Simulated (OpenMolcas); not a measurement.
# doublet CO+, step by step, part 2 of 2

OpenMolcas 26.06.

## 6. A single-point energy at MRCI(5,5)/STO-3G (run 5)

Contents of geom.xyz:

```xyz
2

C      0.479900    -0.155100     0.247200
O     -0.479900     0.155100    -0.247200
```

Contents of step5.input:

```
>>> EXPORT MOLCAS_PRINT=2

&GATEWAY
  BASLIB
  $CurrDir
  COORD
  geom.xyz
  BASIS
  STO-3G
  GROUP
  NoSym

&SEWARD

&RASSCF
  FILEORB
  $CurrDir/step2.RasOrb
  SPIN
  2
  NACTEL
  5 0 0
  INACTIVE
  4
  RAS2
  5
  ORBLISTING
  Nothing

&MOTRA
  LUMORB
  FROZEN
  2

&GUGA
  ELECTRONS
  9
  SPIN
  2
  INACTIVE
  2
  ACTIVE
  5
  CIALL
  1

&MRCI
  SDCI
```

The basis set STO-3G is read from a file made from the Basis Set Exchange's data (not shown).

The run is started by

```sh
export MOLCAS_MEM=1860
pymolcas step5.input > step5.log
```

Log, cut to the lines that bear on the results:

```text
--- Start Module: gateway ---
[...]
--- Stop Module: gateway /rc=_RC_ALL_IS_WELL_ ---
[...]
      Basis functions           10
[...]
      Number of active orbitals                  5
[...]
      Spin quantum number                      0.5
[...]
      Active orbitals                            5
[...]
      Number of CSFs                            75
[...]
      Number of root(s) required                 1
[...]
      Convergence after  4 iterations
[...]
      printout of CI-coefficients larger than  0.05 for root  1
      energy=    -110.910402
      conf/sym  11111     Coeff  Weight
             1  22u00  -0.94384 0.89084
             6  2udu0  -0.12217 0.01493
             9  u2d0u   0.12217 0.01493
            16  2uud0  -0.05613 0.00315
            19  u2u0d   0.05613 0.00315
            30  20u20  -0.14587 0.02128
[...]
      Natural orbitals and occupation numbers for root  1
      sym 1:   1.906451   1.906451   1.000000   0.093549   0.093549
      ************************************************************************************************************************
      *                                                    Final results                                                     *
[...]
::    RASSCF root number  1 Total energy:   -110.91040175
[...]
      Dipole Moment (debye):
      Origin of the operator (angstrom)=   -0.0685    0.0221   -0.0353
                   X=  2.0174E+00               Y= -6.5202E-01               Z=  1.0392E+00           Total=  2.3612E+00
      Center of Charge (angstrom)
[...]
      *** WARNING: Default frozen orbitals is overwritten by user input.
      *** Default values:   2
[...]
--- Start Module: guga ---
[...]
--- Stop Module: guga /rc=_RC_ALL_IS_WELL_ ---
--- Start Module: mrci ---
[...]
       (But an ACPF correction will be computed)
       USE THE DEFAULT ACPF G-VALUE GFAC=  0.22222222222222221
[...]
                      CI ENERGY:  -110.96493020
[...]
                ACPF CORRECTION:    -0.00217744
[...]
      Total electronic charge=   13.000000
      Total            charge=    1.000000
[...]
     ACPF CORRECTION:     -0.00217744
[...]
  CI State   1     Total energy:   -110.96493020     QDav:     -0.00283187     QACPF:     -0.00217744
[...]
--- Stop Module: mrci /rc=_RC_ALL_IS_WELL_ ---
[...]
```

Run time: 2.5 s. Hardware: 1 thread of Arm Neoverse V1, shared host; peak memory 0.37 GiB.

## 7. What came out

What follows sums up all 2 parts.

| quantity | value |
| --- | --- |
| run 1, UHF/STO-3G: total energy | -110.81830 Eh |
| run 1, UHF/STO-3G: HOMO energy (highest over α and β) | -27.27 eV |
| run 1, UHF/STO-3G: LUMO energy (lowest over α and β) | -9.51 eV |
| run 1, UHF/STO-3G: ⟨S²⟩ | 1.131 |
| run 2, CASSCF(5,5)/STO-3G: total energy | -110.91040 Eh |
| run 4, SC-NEVPT2(5,5)/STO-3G: total energy | -110.94986 Eh |
| run 5, MRCI(5,5)/STO-3G: total energy | -110.96493 Eh |
| run 3, CASPT2(5,5)/STO-3G | no result (crashed) |

In words: ⟨S²⟩ (run 1, UHF/STO-3G) is 1.13 where a pure doublet has 0.75: the reference is spin-contaminated. 1 of the 5 runs did not end normally.
